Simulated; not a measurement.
Isolated molecules relaxed with PBE0-D4/def2-TZVP; ΔE leaves out vibrations. CCSD(T)/CBS is the MP2 limit (def2-TZVPP, def2-QZVPP) plus CCSD(T) − MP2 in def2-TZVPP, frozen cores. Functionals use def2-TZVPP.

Consider the formal exchange of groups at a C–C bond: `CC(C)(F)Cl` + `CC=C(C)C` → `CC(C)=C(C)C` + `CC(F)Cl`.

Question: Is it downhill or uphill in electronic energy at CCSD(T)/CBS, and by how much? (Estimate.)

Answer: the program gave: Uphill: ΔE = +35.2 kJ/mol.

Question: What do these levels give: BLYP-D4, B97M-V, BHLYP-D4, PBE, revPBE, r2SCAN, r2SCANh, CAM-B3LYP, CCSD/def2-TZVPP, CCSD(T)/def2-TZVPP, HF/def2-QZVPP, CCSD/CBS(def2)? (Best estimate.)

Answer: Computed: BLYP-D4 30.3, B97M-V 36.3, BHLYP-D4 36.4, PBE 31.1, revPBE 31.4, r2SCAN 36.2, r2SCANh 36.3, CAM-B3LYP 35.7, CCSD/def2-TZVPP 35.5, CCSD(T)/def2-TZVPP 34.3, HF/def2-QZVPP 44.8, CCSD/CBS(def2) 36.3 kJ/mol.

Largest T1 diagnostic among the species: 0.010.

From BLYP to BHLYP (50 % exact exchange), in def2-TZVPP and without D4, ΔE moves by +4.7 kJ/mol. In def2-TZVPP, CCSD(T) changes the Hartree–Fock value by −10.4 kJ/mol (the triples alone add −1.2 kJ/mol) and MP2 changes it by −11.5 kJ/mol. Leaving LDA and LC-ωPBE aside and taking each functional with its dispersion term where it has one, the values, not all of them listed here, spread over 9.1 kJ/mol, from revPBE-D4 to BHLYP-D4.

Wall times of runs on species here (8 to 18 atoms): BLYP-D4/def2-TZVPP single point (4 runs), 1.6 to 2.4 s each on 2 to 4 threads, plus one NVIDIA H100 GPU for one of the runs; PBE0-D4/def2-TZVP vibrational analysis (3 runs), 86 s to 3.7 min each on 2 to 4 threads. They ran on AMD EPYC 7R13 or Arm Neoverse V1 (where recorded). Some hosts and some GPUs were shared, so the times are rough. The program was a development build.
